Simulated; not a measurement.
Born–Oppenheimer molecular dynamics of CH5AlO (8 atoms, charge 0, multiplicity 1). It starts at the highest image of a converged band. Of that band: Neighbouring images differ by up to 1.9 eV, so the band resolves the path poorly. A vibrational analysis at the climbing image gives one clearly imaginary mode, 168i cm⁻¹: a first-order saddle point.

Level of theory: RKS BLYP-D4/STO-3G.

- ensemble: NVE (velocity Verlet)
- time step: 0.5 fs
- steps asked: 200
- starting velocities drawn for: 100 K
- seed: 3861

First frame:

```xyz
8
Properties=species:S:1:pos:R:3
Al -1.938 0.300 0.972
O 0.433 -0.929 0.483
C 0.843 -0.132 -0.700
H -0.660 -0.997 0.323
H -1.595 1.482 1.975
H 0.869 -0.732 -1.650
H 0.175 0.754 -0.892
H 1.872 0.253 -0.510
```

Q: How far do the bonds stretch over the last three quarters of this one trajectory? (Pairs bonded in most of those frames.)

A: 
```csv
bond,mean (Å),spread (Å),shortest,longest
Al1–H5,1.588,0.010,1.57,1.60
O2–C3,1.499,0.026,1.46,1.54
O2–H4,1.109,0.020,1.07,1.15
C3–H6,1.121,0.009,1.10,1.14
C3–H7,1.124,0.011,1.10,1.14
C3–H8,1.115,0.005,1.11,1.12
```

Pairs bonded in part of these frames only: Al1–O2 27 %, Al1–H4 14 %.

Mean temperature of the second half: 150 K. The conserved energy stayed within 0.052 meV per atom of its start (net change 0.044 meV per atom), so the integration is sound. The kinetic energy rose, since the run started high on the potential surface and went downhill. A run of 0.1 ps of so small a system gives no equilibrium averages. The orbitals stay closed-shell, which can raise the energy where a bond breaks towards radicals; this wasn't checked here. Limits of this set-up: minimal basis.

Run time: 4.2 min on 1 thread of AMD EPYC (Zen 3), on a shared host, peak memory 0.093 GiB.
